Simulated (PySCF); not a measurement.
**C4H6N (SMILES [N]=CC1CC1): UHF/cc-pVDZ (density fitting with cc-pvqz-jkfit)**

What is the vertical ionisation energy of C4H6N at UHF/cc-pVDZ (density fitting with cc-pvqz-jkfit)? Input form: a Python script.

Program for the calculation: PySCF 2.14.0.

2 further runs of the same task are left out: 2 set aside as unsound or not needed.

### Step 1. The system as given

The species is C4H6N (11 atoms), meant as a doublet with charge 0. As SMILES, `[N]=CC1CC1`. The coordinates come from a GFN2-xTB relaxation. This is one conformer, not always the lowest.

Bond lengths: N1–C2 1.223 Å, C2–C3 1.485 Å, C3–C4 1.505 Å, C3–C5 1.505 Å, C4–C5 1.492 Å, C2–H6 1.102 Å, C3–H7 1.082 Å, C4–H8 1.079 Å, C4–H9 1.080 Å, C5–H10 1.079 Å, C5–H11 1.080 Å. Some angles: N1–C2–C3 127.2°, C2–C3–C4 119.0°, C2–C3–C5 119.0°, C4–C3–C5 59.4°, C3–C4–C5 60.3°, C3–C5–C4 60.3°, N1–C2–H6 120.5°, C3–C2–H6 112.3°, C2–C3–H7 113.1°, C4–C3–H7 118.2°.

### Step 2. A single-point energy at UHF/cc-pVDZ (density fitting with cc-pvqz-jkfit)

File calc.py:

```python
# [N]=CC1CC1
from pyscf import gto

mol = gto.Mole()
mol.atom = '''
N   -0.786990   2.205540   1.357640
C   -0.660730   1.353100   0.490060
C    0.186320   0.134920   0.544330
C   -0.292770  -1.119240  -0.136250
C    0.846710  -0.351600  -0.717810
H   -1.208250   1.439180  -0.462270
H    0.728300   0.036260   1.475560
H   -0.092750  -2.058680   0.355750
H   -1.244380  -1.091780  -0.645980
H    1.844760  -0.753110  -0.633240
H    0.679780   0.205400  -1.627800
'''
mol.basis = 'cc-pvdz'
mol.charge = 0
mol.max_memory = 1860
mol.spin = 1
mol.verbose = 3
mol.build()

hf = mol.UHF()
hf = hf.density_fit(auxbasis='cc-pvqz-jkfit')
hf.conv_tol = 1e-10
hf.kernel()
if not hf.converged:
    hf = hf.newton().run(hf.mo_coeff, hf.mo_occ)

energy = hf.e_tot
print('E(%s) = %.9f' % ('HF', energy))
```

On the command line:

```
$ OMP_NUM_THREADS=1 python calc.py
```

Log:

```text
converged SCF energy = -209.356922243799  <S^2> = 0.87502617  2S+1 = 2.121345
E(HF) = -209.356922244
```

Wall time 5.1 s (1 thread of Arm Neoverse V1, shared host); peak memory 0.19 GiB.

### Step 3. The singlet cation, same level

File run.py:

```python
from pyscf import gto

mol = gto.M(
    atom='''
N     -1.487196     4.167867     2.565568
C     -1.248599     2.556988     0.926079
C      0.352094     0.254962     1.028635
C     -0.553255    -2.115057    -0.257475
C      1.600050    -0.664428    -1.356464
H     -2.283262     2.719656    -0.873564
H      1.376288     0.068521     2.788404
H     -0.175272    -3.890341     0.672270
H     -2.351537    -2.063165    -1.220725
H      3.486091    -1.423172    -1.196650
H      1.284598     0.388150    -3.076096
''',
    max_memory=1860,
    verbose=3,
    unit='bohr',
    basis='cc-pvdz',
    spin=0,
    charge=1,
)

mf = mol.RHF()
mf = mf.density_fit(auxbasis='cc-pvqz-jkfit')
mf.conv_tol = 1e-10
mf.kernel()
if not mf.converged:
    mf = mf.newton().run(mf.mo_coeff, mf.mo_occ)

etot = mf.e_tot
print(f'total energy: {etot:.8f} hartree')
```

On the command line:

```
$ OMP_NUM_THREADS=1 python run.py
```

Log:

```text
converged SCF energy = -209.01455664561
total energy: -209.01455665 hartree
```

It took 2.5 s on 1 thread of Arm Neoverse V1, shared host; peak memory 0.19 GiB.

### Step 4. Results

At UHF/cc-pVDZ (density fitting with cc-pvqz-jkfit):

```
                                          quantity          value
                       doublet C4H6N: total energy  -209.35692 Eh
                      doublet C4H6N: dipole moment         3.02 D
 doublet C4H6N: HOMO energy (highest over α and β)      -10.54 eV
  doublet C4H6N: LUMO energy (lowest over α and β)        3.53 eV
                               doublet C4H6N: ⟨S²⟩          0.875
                      singlet cation: total energy  -209.01456 Eh
                       singlet cation: HOMO energy      -17.59 eV
                       singlet cation: LUMO energy       -6.79 eV
                     singlet cation: HOMO–LUMO gap       10.80 eV
vertical ionisation energy (to the singlet cation)       9.316 eV
```

In words: The vertical ionisation energy comes to 9.32 eV (899 kJ/mol). Only the singlet of the ionised species was computed; a triplet could lie lower. ⟨S²⟩ (doublet C4H6N) is 0.88 where a pure doublet has 0.75: the reference is spin-contaminated. Mulliken charges (singlet cation) run from -0.23 on C3 to +0.24 on C2.
